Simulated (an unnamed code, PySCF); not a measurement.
System: Ga (charge 0, doublet).

Wanted: ionisation energy (to the singlet state of charge +1; each state is the SCF solution reached for its spin), in eV. Valence correlation only, unless marked. Open shells are spin-unrestricted. Spin-orbit coupling is left out. The frozen core is the preceding noble-gas configuration, with the filled d and f shells of earlier blocks. Non-relativistic. CBS(X,Y): correlation extrapolated as X^-3; Hartree-Fock from the larger set.

| level | program | ionisation energy (eV) | minus last row |
|---|---|---|---|
| M06-2X/def2-TZVPD | PySCF | 5.87 | -0.02 |
| B2PLYP/def2-TZVPD | unnamed code | 5.85 | -0.04 |
| RI-MP2/aug-cc-pVTZ | unnamed code | 5.76 | -0.13 |
| SCS-MP2/aug-cc-pVDZ | unnamed code | 5.68 | -0.21 |
| SCS-MP2/aug-cc-pVTZ | unnamed code | 5.75 | -0.14 |
| SCS-MP2/def2-TZVPPD | unnamed code | 5.73 | -0.16 |
| SCS-MP2/aug-cc-pVQZ | unnamed code | 5.79 | -0.10 |
| CCSD/CBS(def2-TZVPPD,def2-QZVPPD) | unnamed code | 5.86 | -0.03 |
| CCSD(T)/aug-cc-pVQZ | unnamed code | 5.88 | -0.01 |
| CCSD(T)/CBS(aug-cc-pVTZ,aug-cc-pVQZ) | unnamed code | 5.89 | 0.00 |

For comparison, minus the highest occupied orbital energy (PySCF): 4.78 eV at CAM-B3LYP/def2-TZVPD, 4.41 eV at M06-2X/def2-TZVPD, 2.88 eV at M06-L/def2-TZVPD.

The unnamed code is a first-principles code.
